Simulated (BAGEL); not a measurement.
**UHF/3-21G (density fitting with qzvpp-jkfit) run of C2H2Cl (SMILES C=[C]Cl)**

Aim: the vertical ionisation energy of C2H2Cl at UHF/3-21G (density fitting with qzvpp-jkfit), from 2 runs. 

Program for the calculation: BAGEL 1.2.2.

3 further runs of the same task are left out: 1 that didn't finish, 2 set aside as unsound or not needed.

### Step 1. The structure to begin with

C2H2Cl: 5 atoms, total charge 0, spin state doublet. As SMILES, `C=[C]Cl`. The shape is that of a GFN2-xTB optimisation.

Bond lengths: C1–C2 1.299 Å, C2–Cl3 1.654 Å, C1–H4 1.089 Å, C1–H5 1.077 Å. Angles: C1–C2–Cl3 137.0°, C2–C1–H4 124.3°, C2–C1–H5 120.3°, H4–C1–H5 115.4°.

### Step 2. The energy at UHF/3-21G (density fitting with qzvpp-jkfit)

calc.json

```json
{ "bagel" : [

{
  "title" : "molecule",
  "basis" : "3-21g",
  "df_basis" : "qzvpp-jkfit",
  "angstrom" : true,
  "geometry" : [
    { "atom" : "C", "xyz" : [       0.543300,      -0.125680,       0.133840 ] },
    { "atom" : "C", "xyz" : [      -0.747860,      -0.264860,       0.102550 ] },
    { "atom" : "Cl", "xyz" : [      -2.035240,       0.544120,      -0.547680 ] },
    { "atom" : "H", "xyz" : [       1.085600,       0.686600,      -0.348510 ] },
    { "atom" : "H", "xyz" : [       1.154190,      -0.840180,       0.659800 ] }
  ]
},

{ "title" : "uhf", "nopen" : 1 },

{ "title" : "print", "file" : "orbitals.molden", "orbitals" : true }

]}
```

Run with:

```sh
$ BAGEL_NUM_THREADS=1 BAGEL calc.json > calc.out
```

Log:

```text
* using 1 threads per process

  ===============================================================
  ===============================================================

  *** Geometry ***

  { "atom" : "C", "xyz" : [      1.026688,     -0.237501,      0.252921 ] },
  { "atom" : "C", "xyz" : [     -1.413251,     -0.500513,      0.193791 ] },
  { "atom" : "Cl", "xyz" : [     -3.846046,      1.028238,     -1.034965 ] },
  { "atom" : "H", "xyz" : [      2.051487,      1.297486,     -0.658588 ] },
  { "atom" : "H", "xyz" : [      2.181103,     -1.587710,      1.246841 ] },

  Number of auxiliary basis functions:      314

  Since a DF basis is specified, we compute 2- and 3-index integrals:
    o Being stored without compression. Storage requirement is 0.003 GB

  Number of basis functions:       35
  Number of electrons      :       31

    * METHOD: MOLECULE                             0.06

  *** Open-shell HF ***

  === Nuclear Repulsion ===
    81.4433552880

      * DIIS with orbital gradients will be used.

  === UHF iteration (3-21g) ===
      0       -533.59756445          0.03546661           0.02
      1       -533.64480068          0.01575654           0.02
      2       -533.65373967          0.00815297           0.02
      3       -533.65664123          0.00268799           0.02
      4       -533.65853487          0.00062116           0.02
      5       -533.65963963          0.00022194           0.02
      6       -533.66038706          0.00016307           0.02
      7       -533.66100775          0.00015274           0.02
      8       -533.66171380          0.00014302           0.02
      9       -533.66323007          0.00011784           0.02
     10       -533.66316082          0.00005264           0.02
     11       -533.66322292          0.00003635           0.02
     12       -533.66324311          0.00001212           0.02
     13       -533.66324559          0.00000493           0.02
     14       -533.66324609          0.00000141           0.02
     15       -533.66324610          0.00000067           0.02
     16       -533.66324611          0.00000016           0.02
     17       -533.66324611          0.00000009           0.02
     18       -533.66324611          0.00000006           0.02
     19       -533.66324611          0.00000004           0.02
     20       -533.66324611          0.00000001           0.02
     21       -533.66324611          0.00000001           0.02
    * SCF iteration converged.

    * S^2 (UHF) is 0.9794

    * Permanent dipole moment:
           (   -0.616240,     0.022953,    -0.072756) a.u.

    * METHOD: UHF                                  0.46

    * METHOD: PRINT                                0.00

  ===============================================================
```

It took 0.68 s on 1 thread of Arm Neoverse V2, shared host; peak memory 0.082 GiB.

### Step 3. The singlet cation, same level

input.json

```json
{ "bagel": [

{
  "title": "molecule",
  "basis": "3-21g",
  "df_basis": "qzvpp-jkfit",
  "angstrom": "true",
  "geometry": [
    { "atom": "C", "xyz": [       0.543300,      -0.125680,       0.133840 ] },
    { "atom": "C", "xyz": [      -0.747860,      -0.264860,       0.102550 ] },
    { "atom": "Cl", "xyz": [      -2.035240,       0.544120,      -0.547680 ] },
    { "atom": "H", "xyz": [       1.085600,       0.686600,      -0.348510 ] },
    { "atom": "H", "xyz": [       1.154190,      -0.840180,       0.659800 ] }
  ]
},

{
  "title": "hf",
  "charge": 1
},

{
  "title": "print",
  "file": "orbitals.molden",
  "orbitals": "true"
}

]}
```

Run with:

```sh
$ BAGEL_NUM_THREADS=1 BAGEL input.json > input.out
```

Log:

```text
* using 1 threads per process

  ===============================================================
  ===============================================================

  *** Geometry ***

  { "atom" : "C", "xyz" : [      1.026688,     -0.237501,      0.252921 ] },
  { "atom" : "C", "xyz" : [     -1.413251,     -0.500513,      0.193791 ] },
  { "atom" : "Cl", "xyz" : [     -3.846046,      1.028238,     -1.034965 ] },
  { "atom" : "H", "xyz" : [      2.051487,      1.297486,     -0.658588 ] },
  { "atom" : "H", "xyz" : [      2.181103,     -1.587710,      1.246841 ] },

  Number of auxiliary basis functions:      314

  Since a DF basis is specified, we compute 2- and 3-index integrals:
    o Being stored without compression. Storage requirement is 0.003 GB

  Number of basis functions:       35
  Number of electrons      :       31

    * METHOD: MOLECULE                             0.06

  *** RHF ***

  === Nuclear Repulsion ===
    81.4433552880

      * DIIS with orbital gradients will be used.

  === RHF iteration (3-21g) ===
      0       -533.19914803          0.02698526           0.01
      1       -533.26664650          0.02158875           0.01
      2       -533.30632174          0.00348784           0.01
      3       -533.31015980          0.00143429           0.01
      4       -533.31073224          0.00049058           0.01
      5       -533.31080890          0.00009497           0.01
      6       -533.31081114          0.00002104           0.01
      7       -533.31081123          0.00000706           0.01
      8       -533.31081124          0.00000306           0.01
      9       -533.31081124          0.00000152           0.01
     10       -533.31081124          0.00000056           0.01
     11       -533.31081124          0.00000020           0.01
     12       -533.31081124          0.00000010           0.01
     13       -533.31081124          0.00000007           0.01
     14       -533.31081124          0.00000004           0.01
     15       -533.31081124          0.00000002           0.01
     16       -533.31081124          0.00000001           0.01
    * SCF iteration converged.

    * Permanent dipole moment:
           (   -1.360881,     0.392698,    -0.385794) a.u.

    * METHOD: HF                                   0.20

    * METHOD: PRINT                                0.00

  ===============================================================
```

Run time: 0.42 s. Hardware: 1 thread of Arm Neoverse V2, shared host; peak memory 0.082 GiB.

### Step 4. Summary of results

Level: UHF/3-21G (density fitting with qzvpp-jkfit).

| quantity | value |
| --- | --- |
| doublet C2H2Cl: total energy | -533.66325 Eh |
| doublet C2H2Cl: dipole moment | 1.58 D |
| doublet C2H2Cl: ⟨S²⟩ | 0.979 |
| singlet cation: total energy | -533.31081 Eh |
| singlet cation: HOMO energy | -18.14 eV |
| singlet cation: LUMO energy | -7.65 eV |
| singlet cation: HOMO–LUMO gap | 10.49 eV |
| vertical ionisation energy (to the singlet cation) | 9.590 eV |

Removing an electron at fixed nuclei costs 9.59 eV (925 kJ/mol). Only the singlet of the ionised species was computed; a triplet could lie lower. ⟨S²⟩ (doublet C2H2Cl) is 0.98 where a pure doublet has 0.75: the reference is spin-contaminated.
